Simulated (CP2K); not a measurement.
# BSiNH6 (SMILES NB[SiH3]): GFN2-xTB

What is the energy change on altering one bond length of BSiNH6 at GFN2-xTB? 

The calculation is run with CP2K 2026.2.

3 further runs of the same task are left out: 1 that didn't finish, 2 set aside as unsound or not needed.

## Step 1: The system as given

The species is BSiNH6 (9 atoms), meant as a singlet with charge 0. SMILES: `NB[SiH3]`. Geometry: relaxed at GFN2-xTB.

Bond lengths: N1–B2 1.381 Å, B2–Si3 1.961 Å, N1–H4 1.008 Å, N1–H5 1.009 Å, B2–H6 1.179 Å, Si3–H7 1.477 Å, Si3–H8 1.473 Å, Si3–H9 1.474 Å. Some angles: N1–B2–Si3 120.6°, N1–B2–H6 116.0°, Si3–B2–H6 123.5°, B2–N1–H4 123.9°, B2–N1–H5 124.2°, B2–Si3–H7 113.9°, B2–Si3–H8 114.9°, B2–Si3–H9 114.2°, H4–N1–H5 111.9°, H7–Si3–H8 104.2°.

## Step 2: The energy at GFN2-xTB

Contents of calc.inp:

```
&GLOBAL
   PROJECT_NAME calc
   RUN_TYPE ENERGY
   PRINT_LEVEL MEDIUM
&END GLOBAL

&FORCE_EVAL
   METHOD QS
   &DFT
      &QS
         METHOD XTB
         EPS_DEFAULT 1.0E-10
         &XTB
            GFN_TYPE TBLITE
            &TBLITE
               METHOD GFN2
            &END TBLITE
            CHECK_ATOMIC_CHARGES F
         &END XTB
      &END QS
      &POISSON
         PERIODIC NONE
         POISSON_SOLVER ANALYTIC
      &END POISSON
      &SCF
         SCF_GUESS ATOMIC
         EPS_SCF 1.0E-07
         MAX_SCF 150
         ADDED_MOS 8
         &DIAGONALIZATION
            ALGORITHM STANDARD
         &END DIAGONALIZATION
         &MIXING
            METHOD DIRECT_P_MIXING
            ALPHA 0.4
         &END MIXING
      &END SCF
      &PRINT
         &MOMENTS
            PERIODIC F
            REFERENCE COM
            MAX_MOMENT 1
         &END MOMENTS
         &MO ON
            ENERGIES T
            OCCUPATION_NUMBERS T
            NDIGITS 6
            &EACH
               QS_SCF 0
            &END EACH
            ADD_LAST NUMERIC
         &END MO
         &HIRSHFELD OFF
         &END HIRSHFELD
      &END PRINT
   &END DFT
   &SUBSYS
      &CELL
         ABC 13.3 14 13.8
         PERIODIC NONE
      &END CELL
      &COORD
         UNIT bohr
         N     -1.6370508     1.4101892    -2.1504894
         B      0.0152690     1.5226090    -0.1341517
         Si     1.1479519    -1.5782237     1.5490841
         H     -2.3271977    -0.2133879    -2.8686987
         H     -2.3008171     2.9371446    -3.0782316
         H      0.6551869     3.5638156     0.4895713
         H      0.4710331    -3.9174778     0.1839459
         H      3.8995632    -1.7728088     1.9167492
         H      0.0760804    -1.9518603     4.0921830
      &END COORD
      &TOPOLOGY
         &CENTER_COORDINATES
         &END CENTER_COORDINATES
      &END TOPOLOGY
   &END SUBSYS
&END FORCE_EVAL
```

On the command line:

```bash
$ OMP_NUM_THREADS=1 cp2k.psmp calc.inp > calc.out
```

The log of the run:

```text
CP2K| version string:                                       CP2K version 2026.2
[...]
 GLOBAL| Method name                                                        CP2K
[...]
 GLOBAL| Run type                                                         ENERGY
[...]
                             - Atoms:                                          9
[...]
                             - Spherical basis functions:                     23
[...]
 Number of electrons:                                                         18
[...]
  *** SCF run converged in    17 steps ***
[...]
  Fermi energy:                                                -0.24939626864798
[...]
 TB_DIPOLE| Moment [Debye]         -1.14004395       0.62913698      -1.45394037
 TB_DIPOLE| Derivative [a.u.]       0.00000000       0.00000000       0.00000000
[...]
 ENERGY| Total FORCE_EVAL ( QS ) energy [hartree]             -8.950464534478776
[...]
```

Wall time 0.42 s (1 thread of Arm Neoverse N1, shared host); peak memory 0.14 GiB.

## Step 3: The distorted shape at the same level

Contents of run.inp:

```
&GLOBAL
  PROJECT run
  RUN_TYPE ENERGY
  PRINT_LEVEL MEDIUM
&END GLOBAL

&FORCE_EVAL
  METHOD QS
  &DFT
    &QS
      METHOD XTB
      EPS_DEFAULT 1.0E-10
      &XTB
        GFN_TYPE TBLITE
        &TBLITE
          METHOD GFN2
        &END TBLITE
        CHECK_ATOMIC_CHARGES F
      &END XTB
    &END QS
    &POISSON
      PERIODIC NONE
      POISSON_SOLVER ANALYTIC
    &END POISSON
    &SCF
      SCF_GUESS ATOMIC
      EPS_SCF 1.0E-07
      MAX_SCF 150
      ADDED_MOS 8
      &DIAGONALIZATION
        ALGORITHM STANDARD
      &END DIAGONALIZATION
      &MIXING
        METHOD DIRECT_P_MIXING
        ALPHA 0.4
      &END MIXING
    &END SCF
    &PRINT
      &MOMENTS
        PERIODIC F
        REFERENCE COM
        MAX_MOMENT 1
      &END MOMENTS
      &MO ON
        ENERGIES T
        OCCUPATION_NUMBERS T
        NDIGITS 6
        &EACH
          QS_SCF 0
        &END EACH
        ADD_LAST NUMERIC
      &END MO
      &HIRSHFELD OFF
      &END HIRSHFELD
    &END PRINT
  &END DFT
  &SUBSYS
    &CELL
      ABC 13.2 13.8 13.7
      PERIODIC NONE
    &END CELL
    &COORD
      UNIT bohr
      N     -1.5237693     1.1000682    -1.9821451
      B      0.1285505     1.2124880     0.0341927
      Si     1.1479519    -1.5782237     1.5490841
      H     -2.2139162    -0.5235089    -2.7003544
      H     -2.1875356     2.6270236    -2.9098872
      H      0.7684685     3.2536945     0.6579157
      H      0.4710331    -3.9174778     0.1839459
      H      3.8995632    -1.7728088     1.9167492
      H      0.0760804    -1.9518603     4.0921830
    &END COORD
    &TOPOLOGY
      &CENTER_COORDINATES
      &END CENTER_COORDINATES
    &END TOPOLOGY
  &END SUBSYS
&END FORCE_EVAL
```

On the command line:

```bash
$ OMP_NUM_THREADS=1 cp2k.psmp run.inp > run.out
```

The log of the run:

```text
CP2K| version string:                                       CP2K version 2026.2
[...]
 GLOBAL| Method name                                                        CP2K
[...]
 GLOBAL| Run type                                                         ENERGY
[...]
                             - Atoms:                                          9
[...]
                             - Spherical basis functions:                     23
[...]
 Number of electrons:                                                         18
[...]
  *** SCF run converged in    17 steps ***
[...]
  Fermi energy:                                                -0.25805658444003
[...]
 TB_DIPOLE| Moment [Debye]         -1.05229031       0.43419702      -1.30590301
 TB_DIPOLE| Derivative [a.u.]       0.00000000       0.00000000       0.00000000
[...]
 ENERGY| Total FORCE_EVAL ( QS ) energy [hartree]             -8.932609833258434
[...]
```

Run time: 0.42 s. Hardware: 1 thread of Arm Neoverse N1, shared host; peak memory 0.14 GiB.

## Step 4: What came out

Level: GFN2-xTB.

| quantity | value |
| --- | --- |
| first shape: total energy | -8.95046 Eh |
| first shape: dipole moment (from atomic charges alone) | 1.95 D |
| first shape: HOMO energy | -9.72 eV |
| first shape: LUMO energy | -5.89 eV |
| first shape: HOMO–LUMO gap | 3.83 eV |
| distorted shape: total energy | -8.93261 Eh |
| distorted shape: dipole moment (from atomic charges alone) | 1.73 D |
| distorted shape: HOMO energy | -9.84 eV |
| distorted shape: LUMO energy | -6.13 eV |
| distorted shape: HOMO–LUMO gap | 3.71 eV |
| energy change with the B2–Si3 bond shortened from 1.961 to 1.765 Å | 0.486 eV |

What this shows: With the B2–Si3 bond shortened from 1.961 to 1.765 Å the energy rises by 0.49 eV (11.2 kcal/mol). The dipole (first shape) comes from point charges on the atoms alone, without atomic dipoles, so it is partial. The dipole (distorted shape) comes from point charges on the atoms alone, without atomic dipoles, so it is partial.
